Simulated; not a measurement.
# H7NSi2: structure from calculated spectroscopic constants

These gas-phase data were calculated for one isomer of H7NSi2 at PBE0-D3(BJ)/def2-SVP (harmonic, unscaled wavenumbers; equilibrium rotational constants with average atomic masses):

- rotational constants: 14.67, 3.159, 2.811 GHz
- all wavenumbers above 1500 cm⁻¹: 3698, 3601, 2225, 2219, 2213, 2210, 2202, 1549
- dipole moment: 1.16 D (PBE0/def2-TZVPD)

Candidates:

(1) `N[SiH2][SiH3]`, a singlet
(2) `[SiH3]N[SiH3]`, a singlet

Q: Assign the data to one candidate and say why.

A: Candidate (1). 2 modes lie between 3250 and 3800 cm⁻¹, one for each N–H bond, while (2) has 1.

The same quantities for all candidates:

```tsv
	rotational constants (GHz)	wavenumbers above 1500 cm⁻¹	dipole (D)	E above the lowest, PBE0-D3(BJ)/def2-SVP (kcal/mol)
(1)	14.67, 3.159, 2.811	3698, 3601, 2225, 2219, 2213, 2210, 2202, 1549	1.16	10.5
(2)	24.94, 2.951, 2.81	3610, 2255, 2246, 2226, 2218, 2208, 2205	0.89	0.0
```

Harmonic stretches to hydrogen usually lie a few per cent above observed fundamentals. Each candidate is one conformer. Programs: an electronic-structure code.

Timing: 6 timed runs behind this (inputs of 10 atoms) took 4.5 to 62 s of wall time each (median 13 s), on 2 threads of Arm Neoverse V1. Launch command: `dft run input.yaml --threads 2 --pin off --max-ram 4350MiB --events-out events.jsonl --progress --plain --runs-dir runs`. The hosts were shared, and the program was a development build.
